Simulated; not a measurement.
## Scan of BP, triplet

Starting geometry (PBE0/def2-TZVP stationary point for this spin):

| atom | x (Å) | y (Å) | z (Å) |
| --- | --- | --- | --- |
| B | 0.0000 | 0.0000 | 0.0000 |
| P | 0.0000 | 0.0000 | 1.7363 |

From there P2 moves along the line of the two atoms named below, all else staying in place; atoms are numbered as listed. Energies are in eV, counted from the starting geometry at the same level.

Basis 6-31G. Correlated methods freeze the noble-gas cores. R marks a restricted (for open shells ROHF) determinant, U an unrestricted one. Active spaces: valence = (8e, 8o) chosen from the atoms' valence shells.

Unrestricted rows (U) aren't spin-pure: their determinants' ⟨S²⟩ exceeds S(S+1) by up to 1.00, so they mix in states of higher spin, at the starting point too. Coupled cluster chose its determinant by a search with trial CCSD, here up to 0.40 eV above the lowest Hartree–Fock solution of its kind. For open shells CISD and CISDTQ are restricted-active-space CI with the open shells as a complete middle space. Runs in a small pair space aren't shown, since their orbitals change along the scan. A value is left out where its run failed or describes another state than the reference as far as symmetry and spin tell, or, spin-broken singlets apart, can't be checked. The reference follows the lowest state, whose symmetry changes from Π to Σ⁻ or Δ between 2.122 and 2.375.

Full CI is exact within this basis and frozen core; it isn't the basis-set limit. The frozen core follows each run's orbitals, which can shift R against U totals by a few meV.

| distance B1-P2 (Å) | full CI | unpaired electrons (full CI) | error UCCSDT | error CISDTQ | error UCCSDTQ | error CASSCF (valence space) | error MRCISD (valence space) | error MRCISD+Q (valence space) |
| --- | --- | --- | --- | --- | --- | --- | --- | --- |
| 1.396 | 4.069 | 2.05 | -0.001 | -0.005 | 0.000 | 0.018 | 0.004 | 0.004 |
| 1.585 | 0.821 | 2.07 | 0.000 | -0.003 | 0.000 | 0.005 | 0.001 | 0.001 |
| 1.736 | 0.000 | 2.10 | 0.000 | 0.000 | 0.000 | 0.000 | 0.000 | 0.000 |
| 1.895 | -0.042 | 2.14 | 0.000 | 0.003 | 0.000 | 0.001 | 0.000 | -0.001 |
| 2.122 | 0.484 | 2.22 | 0.002 | 0.011 | -0.001 | 0.012 | 0.001 | 0.000 |
| 2.375 | 0.958 | 2.16 | – | -0.002 | – | 0.041 | 0.000 | -0.003 |
| 2.843 | 1.496 | 2.40 | -0.002 | 0.000 | 0.000 | -0.010 | 0.003 | 0.002 |
| 3.290 | 1.895 | 3.01 | -0.003 | 0.004 | 0.000 | -0.080 | 0.001 | 0.004 |
| 3.849 | 2.115 | 3.72 | -0.003 | 0.018 | 0.000 | -0.142 | -0.007 | -0.002 |
| 4.788 | 2.205 | 4.04 | -0.003 | 0.017 | 0.000 | -0.170 | -0.012 | -0.006 |
| 5.805 | 2.222 | 4.07 | -0.005 | 0.017 | 0.000 | -0.174 | -0.013 | -0.007 |

Unpaired electrons are Σ n²(2−n)² over natural occupations. Errors are those of relative energies. In total energy the starting point itself misses full CI by: UCCSDT 0.005, CISDTQ 0.009, UCCSDTQ 0.000, CASSCF (valence space) 0.833, MRCISD (valence space) 0.022, MRCISD+Q (valence space) 0.005 eV.

Spread of the error over the points with a reference, to 5.805 Å (largest less smallest): UCCSDTQ 0.001 (10 of 11 points), UCCSDT 0.006 (10 of 11 points), MRCISD+Q (valence space) 0.011, MRCISD (valence space) 0.017, CISDTQ 0.023, CASSCF (valence space) 0.215 eV.

Going outwards, the relative energy of CASSCF (valence space) first misses by more than 0.043 eV (1 kcal/mol) at 3.290 Å.

MRCISD+Q (valence space) stays parallel to the reference within 0.011 eV over the points shown. CASSCF lacks dynamic correlation, of which the bound molecule has more, so its curve rises 0.174 eV too little out to 5.805 Å.

Run times: 264 timed runs behind this (inputs of 2 atoms; 1 unconverged or failed) lasted 0.21 s to 4.6 min of wall time each (median 2.3 s), on one thread of Intel Xeon at 2.8 GHz. For example: PBE0/6-31G (11 runs), 0.48 to 2.2 s each; PBE/6-31G (11 runs), 0.48 to 2.6 s each; CCSD(T)/6-31G (22 runs), 0.76 to 4.4 s each; CCSDT(Q)/6-31G (22 runs), 2.8 to 10 s each; CCSDTQ/6-31G (21 runs), 18 to 80 s each. Launch command: `dft run in.yaml --threads 1 --pin off --events-out ev --progress --plain --max-ram 2393MiB`. Each time covers all that its run computed. The hosts were shared with other jobs. The program was a development build.
